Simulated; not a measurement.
`CCCCSC` and `CCCCC#N` differ in one atom or group.

PBE0-D4/def2-TZVP geometries, multiplicity 1. Each molecule was computed in one conformer, which needn't be the lowest.

```json
{"property": "HOMO–LUMO gap (B3LYP/def2-TZVPP) / eV", "`CCCCSC`": "6.63"}
{"property": "HOMO energy (B3LYP/def2-TZVPP) / eV", "`CCCCSC`": "-5.98"}
{"property": "HOMO energy (PBE0/def2-TZVPP) / eV", "`CCCCSC`": "-6.20"}
{"property": "HOMO–LUMO gap (PBE0/def2-TZVPP) / eV", "`CCCCSC`": "7.16"}
{"property": "size of the dipole moment (PBE/def2-TZVPP) / D", "`CCCCSC`": "1.46"}
{"property": "LUMO energy (ωB97M-V/def2-TZVPP) / eV", "`CCCCSC`": "2.47"}
```

**Question.** Give the same properties after the change, and the shifts. (Estimate.)

**Answer.** The program gave:
| property | `CCCCC#N` | shift |
| --- | --- | --- |
| HOMO–LUMO gap (B3LYP/def2-TZVPP) / eV | 9.16 | 2.53 |
| HOMO energy (B3LYP/def2-TZVPP) / eV | -8.93 | -2.95 |
| HOMO energy (PBE0/def2-TZVPP) / eV | -9.16 | -2.96 |
| HOMO–LUMO gap (PBE0/def2-TZVPP) / eV | 9.70 | 2.54 |
| size of the dipole moment (PBE/def2-TZVPP) / D | 3.98 | 2.52 |
| LUMO energy (ωB97M-V/def2-TZVPP) / eV | 2.14 | -0.33 |

With PBE0 the HOMO falls by 2.96 eV and the LUMO falls by 0.41 eV, so the gap widens by about 2.55 eV. PBE moves the HOMO by -2.82 eV and ωB97M-V by -3.02 eV. Dipoles are sizes alone; their direction can turn.

B3LYP here is the variant with VWN-RPA as its local correlation; programs differ in this.

Positive LUMOs are unbound, so they and the gaps depend on the basis.

Wall-clock times of runs on species here (15 to 18 atoms): PBE0-D4/def2-TZVPP single point (2 runs), 2 to 2.9 s each; B97M-V/def2-TZVPP single point (2 runs), 3 to 3.1 s each; wB97M-V/def2-TZVPP single point (2 runs), 3.6 to 5.5 s each; PBE0-D4/def2-TZVP relaxation (2 runs), 7.5 to 18 s each; PBE0-D4/def2-TZVP vibrational analysis, 1.8 min. They ran on one NVIDIA H100 GPU, with 2 threads of AMD EPYC 7R13. The hosts and some GPUs were shared, so the times are rough. The program was a development build.
